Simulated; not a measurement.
Geometry optimisation, RKS B3LYP-D4/STO-3G.

Input:

```yaml
crystal:
  periodic: [false, false, false]
  atoms:
    - { symbol: S, position_ang: [-1.35985, 1.29075, -0.13782] }
    - { symbol: C, position_ang: [0.03154, 0.63289, 0.7062] }
    - { symbol: C, position_ang: [0.75803, -0.43002, 0.37471] }
    - { symbol: S, position_ang: [0.53281, -1.50556, -0.99259] }
    - { symbol: H, position_ang: [-1.0699, 0.77496, -1.33617] }
    - { symbol: H, position_ang: [0.2477, 1.18252, 1.60804] }
    - { symbol: H, position_ang: [1.62399, -0.70024, 0.9576] }
    - { symbol: H, position_ang: [-0.76432, -1.2453, -1.17997] }
basis:
  gaussian: { orbitals: STO-3G }
hamiltonian:
  xc: b3lyp
  dispersion: d4
relax:
  f_tol: 0.02
  max_steps: 40
scf:
  lower_state_search: "off"
```

Run as:

```bash
$ dft run input.yaml --threads 1 --pin off --max-ram 2048MiB --backend cpu --events-out ev --progress --plain --runs-dir out
```

Task: Where does it end, and by what steps?

Result: It converged. The force dipped under the threshold on the way, but the program's further checks kept it going. Limits of this set-up: minimal basis. After 16 steps the energy has fallen by 0.096 eV; H5 moved furthest, 0.48 Å.

```json
{"step": "0", "energy less start (eV)": "0.0000", "largest force component (eV/Å)": "0.908", "accepted": "yes"}
{"step": "1", "energy less start (eV)": "-0.0745", "largest force component (eV/Å)": "0.219", "accepted": "yes"}
{"step": "2", "energy less start (eV)": "-0.0794", "largest force component (eV/Å)": "0.162", "accepted": "yes"}
{"step": "3", "energy less start (eV)": "-0.0788", "largest force component (eV/Å)": "0.104", "accepted": "no"}
{"step": "4", "energy less start (eV)": "-0.0836", "largest force component (eV/Å)": "0.042", "accepted": "yes"}
{"step": "5", "energy less start (eV)": "-0.0840", "largest force component (eV/Å)": "0.018", "accepted": "yes"}
{"step": "6", "energy less start (eV)": "-0.0848", "largest force component (eV/Å)": "0.050", "accepted": "yes"}
{"step": "7", "energy less start (eV)": "-0.0852", "largest force component (eV/Å)": "0.191", "accepted": "yes"}
{"step": "8", "energy less start (eV)": "-0.0866", "largest force component (eV/Å)": "0.079", "accepted": "yes"}
{"step": "9", "energy less start (eV)": "-0.0888", "largest force component (eV/Å)": "0.081", "accepted": "yes"}
{"step": "10", "energy less start (eV)": "-0.0751", "largest force component (eV/Å)": "0.654", "accepted": "no"}
{"step": "11", "energy less start (eV)": "-0.0924", "largest force component (eV/Å)": "0.029", "accepted": "yes"}
{"step": "12", "energy less start (eV)": "-0.0934", "largest force component (eV/Å)": "0.195", "accepted": "yes"}
{"step": "13", "energy less start (eV)": "-0.0948", "largest force component (eV/Å)": "0.062", "accepted": "yes"}
{"step": "14", "energy less start (eV)": "-0.0955", "largest force component (eV/Å)": "0.003", "accepted": "yes"}
{"step": "15", "energy less start (eV)": "-0.0956", "largest force component (eV/Å)": "0.031", "accepted": "yes"}
{"step": "16", "energy less start (eV)": "-0.0957", "largest force component (eV/Å)": "0.011", "accepted": "yes"}
```

```xyz
8
Properties=species:S:1:pos:R:3
S -1.305 1.450 -0.152
C 0.058 0.670 0.677
C 0.730 -0.467 0.400
S 0.530 -1.650 -0.909
H -1.421 0.514 -1.138
H 0.372 1.241 1.560
H 1.549 -0.747 1.075
H -0.513 -1.012 -1.513
```

Whether the end is a true minimum wasn't checked by a vibrational analysis.

The run took 19 s on 1 thread of Arm Neoverse V1, on a shared host, peak memory 0.1 GiB.
